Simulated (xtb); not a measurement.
xtb input:

```bash
xtb mol.xyz --gfn 2 --ohess tight --chrg 1 --uhf 1
```
mol.xyz:
```
3

O     -0.02712562     0.03786025     0.36039406
H     -0.02236802     0.79763578    -0.16904780
H     -0.00878378    -0.79315190    -0.18052384
```

Q: Which total energy does the run end on?

A: -4.40362 Eh (GFN2-xTB).
